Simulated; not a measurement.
This script for the DFT code, driven from Python starts 3 runs on C₃H₅Cl, SMILES C/C=C/Cl. What input does the engine get in each?

`ip_c3h5cl.py`:
```python
"""Vertical ionisation energy and electron affinity of C3H5Cl."""

import dft as az


def energy(molecule, charge=0, unpaired=0):
    calc = (
        molecule.calculation()
        .basis(gaussian="def2-SVPD")
        .functional("B3LYP")
    )
    if charge:
        calc = calc.charge(charge)
    if unpaired:
        calc = calc.spin("collinear", total=unpaired)
    report = calc.run().report
    if report["published_state_doubts"]:
        print("  doubts:", report["published_state_doubts"])
    return report["free_energy_ev"]

GEOMETRY = """
C    -1.20480    0.02590    0.00990
C     0.20680   -0.45670    0.05350
C     1.26820    0.34680   -0.05610
Cl    2.87800   -0.23600   -0.00240
H    -1.26680    1.11090   -0.12190
H    -1.71700   -0.23470    0.94110
H    -1.73610   -0.44970   -0.82010
H     0.35110   -1.52690    0.18260
H     1.22050    1.42050   -0.18670
"""


def main() -> None:
    c3h5cl = az.Crystal.molecule()
    for line in GEOMETRY.strip().splitlines():
        symbol, *xyz = line.split()
        c3h5cl = c3h5cl.atom(symbol, [float(v) for v in xyz])

    # total-energy differences at one geometry
    parent = energy(c3h5cl, 0, 0)
    cation = energy(c3h5cl, 1, 1)
    print(f"E(N)   = {parent:.5f} eV")
    print(f"E(N-1) = {cation:.5f} eV  (1 unpaired)")
    print(f"vertical ionisation energy {cation - parent:.3f} eV")
    anion = energy(c3h5cl, -1, 1)
    print(f"E(N+1) = {anion:.5f} eV  (1 unpaired)")
    print(f"vertical electron affinity {parent - anion:.3f} eV" + ("" if anion < parent else " (unbound in this basis)"))
    print(f"fundamental gap IP - EA = {cation + anion - 2 * parent:.3f} eV")


if __name__ == "__main__":
    main()
```

Run 1:
```yaml
crystal:
  periodic: [false, false, false]
  atoms:
    - { symbol: C, position_ang: [-1.2048, 0.0259, 0.0099] }
    - { symbol: C, position_ang: [0.2068, -0.4567, 0.0535] }
    - { symbol: C, position_ang: [1.2682, 0.3468, -0.0561] }
    - { symbol: Cl, position_ang: [2.878, -0.236, -0.0024] }
    - { symbol: H, position_ang: [-1.2668, 1.1109, -0.1219] }
    - { symbol: H, position_ang: [-1.717, -0.2347, 0.9411] }
    - { symbol: H, position_ang: [-1.7361, -0.4497, -0.8201] }
    - { symbol: H, position_ang: [0.3511, -1.5269, 0.1826] }
    - { symbol: H, position_ang: [1.2205, 1.4205, -0.1867] }
basis:
  gaussian:
    orbitals: def2-SVPD
hamiltonian:
  xc: b3lyp
```

Run 2, against run 1:
```diff
+magnetization:
+  spin_polarized: true
+  initial_magnetization: 1.0
+total_charge: 1.0
```

Run 3, against run 1:
```diff
+magnetization:
+  spin_polarized: true
+  initial_magnetization: 1.0
+total_charge: -1.0
```

```console
$ python ip_c3h5cl.py
E(N)   = -15709.28675 eV
E(N-1) = -15699.97431 eV  (1 unpaired)
vertical ionisation energy 9.312 eV
E(N+1) = -15707.59780 eV  (1 unpaired)
vertical electron affinity -1.689 eV (unbound in this basis)
fundamental gap IP - EA = 11.001 eV
```

At this unrelaxed geometry removing an electron costs 9.31 eV and an added one is unbound in this basis (by 1.69 eV).

What to keep in mind:
- Total energies depend on the basis set; only differences at equal settings carry meaning.
- The geometry is a force-field or estimated start, not a minimum of this method, and the basis set is short of its limit. All parts are taken at fixed geometry, without zero-point energy. At an unrelaxed start these energies can be a whole eV from those at the minimum, and a small affinity can change sign.
- b3lyp holds the VWN-RPA fit, as in Gaussian; the form of ORCA and Turbomole is b3lyp5.
- A negative electron affinity means that the anion is unbound here; its size hangs on the basis and tends to about zero as the basis grows, and so does its part in any gap built on it.
- Run time: 49 s on 1 thread of Arm Neoverse V1, with other jobs on the host, peak memory 0.51 GiB.
